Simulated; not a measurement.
Orbital energy against energy difference: ionisation energy by orbital energies and by energy differences in the cc-pvdz basis, for LiF, spin multiplicity 1. Computed by a small program with PySCF. 

Geometry (angstrom):
```
atom,x,y,z
Li,0.0000,0.0000,0.0000
F,0.0000,0.0000,1.4030
```

CCSD(T) difference in the same basis = 11.5868 eV

IP-EOM-CCSD = 11.5000 eV

The cation is unrestricted; errors are against CCSD(T) in this basis, not against experiment.

First vertical ionisation energy (eV):
```
method,-e(HOMO),E(cation) - E,error of -e(HOMO),error of the difference
HF,13.241,10.09113,1.654,-1.496
LDA,6.452,12.71301,-5.135,1.126
PBE,6.272,12.23933,-5.315,0.653
B3LYP,7.959,12.17095,-3.627,0.584
PBE0,8.201,11.94597,-3.386,0.359
CAM-B3LYP,9.829,12.17717,-1.758,0.590
LC-wPBE,11.117,12.17512,-0.470,0.588
```

Koopmans errs by +1.65 eV and Delta-HF by -1.50 eV: relaxation, 3.15 eV, lowers the value and the missing correlation difference works against it. The PBE level is off by -5.3 eV through the wrong tail of its potential, though its energy difference is off by +0.65 eV; exact exchange deepens the level, and among the orbital energies LC-wPBE comes closest; among the differences PBE0 does.

The run behind this (2 atoms in its input) took 15 s (wall time) on one thread of Intel Xeon at 2.6 GHz. The host was shared, so the time is rough.
